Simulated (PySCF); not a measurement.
# CO2 (carbon dioxide) at BLYP/cc-pVTZ

What is the vertical singlet–triplet gap of CO2 (carbon dioxide) at BLYP/cc-pVTZ? Input form: a Python script.

The results are computed with PySCF 2.14.0.

6 further runs of the same task are left out: 6 set aside as unsound or not needed.

### Step 1. The structure to begin with

CO2: 3 atoms, total charge 0, spin state singlet. As SMILES, `O=C=O`. The shape is that of a GFN2-xTB optimisation.

Bond lengths: O1–C2 1.144 Å, C2–O3 1.144 Å. Angles: O1–C2–O3 180.0°.

### Step 2. A single-point energy at BLYP/cc-pVTZ

Contents of calc.py:

```python
from pyscf import gto, dft

molecule = gto.Mole()
molecule.atom = [
    ('O', (0.367370, -1.079490, 0.087210)),
    ('C', (0.000170, 0.000090, 0.000100)),
    ('O', (-0.367540, 1.079400, -0.087300)),
]
molecule.spin = 0
molecule.max_memory = 1860
molecule.charge = 0
molecule.verbose = 3
molecule.basis = 'cc-pvtz'
molecule.build()

calc0 = dft.RKS(molecule, xc='blyp')
calc0.conv_tol = 1e-10
calc0.grids.level = 5
calc0.kernel()
if not calc0.converged:
    calc0 = calc0.newton().run(calc0.mo_coeff, calc0.mo_occ)

e_tot = calc0.e_tot
print('E = %.10f Eh' % e_tot)
```

On the command line:

```sh
$ OMP_NUM_THREADS=1 python calc.py
```

Standard output:

```text
converged SCF energy = -188.641568559409
E = -188.6415685594 Eh
```

It took 7.5 s on 1 thread of Arm Neoverse V1, shared host; peak memory 0.42 GiB.

### Step 3. The triplet

Contents of geometry.xyz:

```xyz
3
CO2
O      0.367370    -1.079490     0.087210
C      0.000170     0.000090     0.000100
O     -0.367540     1.079400    -0.087300
```

Contents of input.py:

```python
from pyscf import gto, dft

system = gto.Mole()
system.atom = 'geometry.xyz'
system.charge = 0
system.basis = 'cc-pvtz'
system.verbose = 4
system.spin = 2
system.max_memory = 1860
system.build()

mf = dft.UKS(system, xc='blyp')
mf.grids.level = 5
mf.conv_tol = 1e-10
mf.kernel()
if not mf.converged:
    mf = mf.newton().run(mf.mo_coeff, mf.mo_occ)

energy = mf.e_tot
print('E = %.10f Eh' % energy)
```

On the command line:

```sh
$ OMP_NUM_THREADS=1 python input.py
```

Standard output:

```text
PySCF version 2.14.0

[INPUT] num. atoms = 3
[INPUT] num. electrons = 22
[INPUT] charge = 0
[INPUT] spin (= nelec alpha-beta = 2S) = 2
[INPUT] symmetry False subgroup None
[INPUT] Mole.unit = angstrom
[INPUT] Symbol           X                Y                Z      unit          X                Y                Z       unit  Magmom
[INPUT]  1 O      0.367370000000  -1.079490000000   0.087210000000 AA    0.694228686381  -2.039940454207   0.164803015323 Bohr   0.0
[INPUT]  2 C      0.000170000000   0.000090000000   0.000100000000 AA    0.000321253441   0.000170075351   0.000188972612 Bohr   0.0
[INPUT]  3 O     -0.367540000000   1.079400000000  -0.087300000000 AA   -0.694549939823   2.039770378856  -0.164973090675 Bohr   0.0

nuclear repulsion = 59.2289582621296
number of shells = 27
number of NR pGTOs = 126
number of NR cGTOs = 90
basis = cc-pvtz
ecp = {}

[... 34 lines left out ...]
[... the frontier-level lines of each cycle are left out ...]
[... 1 line left out ...]
[... 1 line left out ...]
[... 5 lines left out ...]
[... 5 lines left out ...]
[... 5 lines left out ...]
[... 5 lines left out ...]
[... 5 lines left out ...]
[... 5 lines left out ...]
[... 5 lines left out ...]

cycle= 8 E= -188.339696534149  delta_E= -1.81e-06  |g|= 0.000286  |ddm|= 0.00255


cycle= 9 E= -188.339696563405  delta_E= -2.93e-08  |g|= 0.000176  |ddm|= 0.00152


cycle= 10 E= -188.339696576766  delta_E= -1.34e-08  |g|= 7.13e-05  |ddm|= 0.00142


cycle= 11 E= -188.339696579416  delta_E= -2.65e-09  |g|= 2.86e-06  |ddm|= 0.000423


cycle= 12 E= -188.339696579419  delta_E= -2.3e-12  |g|= 7.85e-07  |ddm|= 1.07e-05


Extra cycle  E= -188.339696579418  delta_E= 5.12e-13  |g|= 7.89e-07  |ddm|= 3e-06
converged SCF energy = -188.339696579418  <S^2> = 2.0032018  2S+1 = 3.0021338
E = -188.3396965794 Eh
```

Wall time 16 s (1 thread of Arm Neoverse V1, shared host); peak memory 0.44 GiB.

### Step 4. Outcome

At BLYP/cc-pVTZ:

```
                                        quantity          value
                           singlet: total energy  -188.64157 Eh
                          singlet: dipole moment         0.00 D
                            singlet: HOMO energy       -8.85 eV
                            singlet: LUMO energy        0.25 eV
                          singlet: HOMO–LUMO gap        9.10 eV
                           triplet: total energy  -188.33970 Eh
                          triplet: dipole moment         0.01 D
     triplet: HOMO energy (highest over α and β)       -0.67 eV
                                   triplet: ⟨S²⟩          2.003
vertical energy of the triplet above the singlet       8.214 eV
```

What this shows: At this shape the triplet lies 8.21 eV (793 kJ/mol) above the singlet.
